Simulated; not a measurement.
Input file:

```yaml
crystal:
  periodic: [false, false, false]
  atoms:
    - {symbol: C, position_ang: [0.000000, -0.184129, 1.945650]}
    - {symbol: Al, position_ang: [0.000000, 0.064396, -0.006581]}
    - {symbol: O, position_ang: [0.000000, -0.018876, -1.607235]}
    - {symbol: H, position_ang: [0.000000, 0.769929, 2.503856]}
basis:
  gaussian: {orbitals: STO-3G}
total_charge: 1
magnetization: {spin_polarized: true, initial_magnetization: 1}
hamiltonian: {pseudopotentials: {relativity: none}}
correlation: {method: bccd_t, electrons: outside_noble_gas}
```

```sh
$ dft run in.yaml --threads 1 --pin off --events-out ev --progress --plain --max-ram 2393MiB
```

Question: Roughly how long does this take on 1 thread of Arm Neoverse V1, shared host, and how much host memory?

Answer: 3 s wall and 0.17 GiB.

```
243 factors; integrals over basis functions are off by at most 8.3e-5 eV
mean field evaluation 1: about -9517.9650 eV, gradient 3.6e1 eV
mean field evaluation 2: about -9517.9789 eV, gradient 3.6e1 eV
mean field evaluation 4: about -9532.7972 eV, gradient 1.3e1 eV
mean field evaluation 8: about -9534.7731 eV, gradient 1.9e0 eV
mean field evaluation 16: about -9539.1214 eV, gradient 1.9e-4 eV
mean field evaluation 32: about -9539.1163 eV, gradient 9.4e-5 eV
mean field evaluation 64: about -9534.9408 eV, gradient 1.3e0 eV
mean field evaluation 96: about -9537.6715 eV, gradient 4.9e0 eV
mean field evaluation 128: about -9533.8400 eV, gradient 1.2e1 eV
mean field evaluation 160: about -9538.2235 eV, gradient 1.3e-1 eV
...
mean field -9539.11626379 eV, -350.5560568490 hartree, gradient 2.7e-6 eV, S^2 1.781242; 25 other end points of the search recorded, 0 dependent functions left out
determinant -9539.11626379 eV, -350.5560568490 hartree, with singles and doubles -9541.54404256 eV, -350.6452760731 hartree
determinant -9539.09493198 eV, -350.5552729195 hartree, with singles and doubles -9541.47751846 eV, -350.6428313577 hartree
determinant -9538.22368883 eV, -350.5232553244 hartree, with singles and doubles -9540.90501316 eV, -350.6217921759 hartree
determinant -9537.80929855 eV, -350.5080267623 hartree, with singles and doubles -9540.87059572 eV, -350.6205273583 hartree
determinant -9537.76684194 eV, -350.5064665108 hartree, with singles and doubles -9540.74793290 eV, -350.6160195827 hartree
determinant -9537.71838346 eV, -350.5046856946 hartree, with singles and doubles -9540.73697996 eV, -350.6156170696 hartree
determinant -9537.69895772 eV, -350.5039718115 hartree, with singles and doubles -9540.71417674 eV, -350.6147790670 hartree
determinant -9537.22925378 eV, -350.4867105103 hartree, with singles and doubles -9540.37788481 eV, -350.6024205662 hartree
determinant -9537.15696142 eV, -350.4840538152 hartree, with singles and doubles -9540.20957653 eV, -350.5962353511 hartree
determinant -9537.15589797 eV, -350.4840147339 hartree, with singles and doubles -9539.69401461 eV, -350.5772888001 hartree
determinant -9535.95896301 eV, -350.4400281853 hartree, with singles and doubles -9539.14972351 eV, -350.5572864712 hartree
determinant -9535.68373312 eV, -350.4299136735 hartree, with singles and doubles -9538.76520355 eV, -350.5431556232 hartree
determinant -9535.01619813 eV, -350.4053822151 hartree, with singles and doubles -9539.86923896 eV, -350.5837281761 hartree
determinant -9539.11626379 eV, -350.5560568490 hartree, with singles and doubles -9541.55789868 eV, -350.6457852763 hartree
determinant -9539.09493198 eV, -350.5552729195 hartree, with singles and doubles -9541.48319937 eV, -350.6430401272 hartree
7 core orbitals not correlated: weight in the atoms' cores, before any rotation towards them, 0.999 or more for the frozen orbitals, at most 0.000 for the correlated occupied ones
reference -9539.11626379 eV, -350.5560568490 hartree; 7, 6 occupied and 6, 7 virtual orbitals, 243 factors
second order -1.73690924 eV of doubles, -0.00000000 eV of singles
...
cycle  11  -2.39221409 eV  change   -7.8e-7 eV  update   5.2e-5
cycle  12  -2.39221473 eV  change   -6.4e-7 eV  update   4.6e-5
cycle  13  -2.39222609 eV  change   -1.1e-5 eV  update   3.9e-5
cycle  14  -2.39223064 eV  change   -4.6e-6 eV  update   3.4e-5
cycle  15  -2.39224533 eV  change   -1.5e-5 eV  update   3.1e-5
cycle  16  -2.39225315 eV  change   -7.8e-6 eV  update   2.9e-5
cycle  17  -2.39227489 eV  change   -2.2e-5 eV  update   2.6e-5
cycle  18  -2.39227701 eV  change   -2.1e-6 eV  update   2.1e-5
cycle  19  -2.39228631 eV  change   -9.3e-6 eV  update   1.6e-5
cycle  20  -2.39227904 eV  change    7.3e-6 eV  update   1.2e-5
perturbative correction -0.18712037 eV, -0.0068765469 hartree
Total energy: -9541.69566320 eV, -350.6508480289 hartree
```
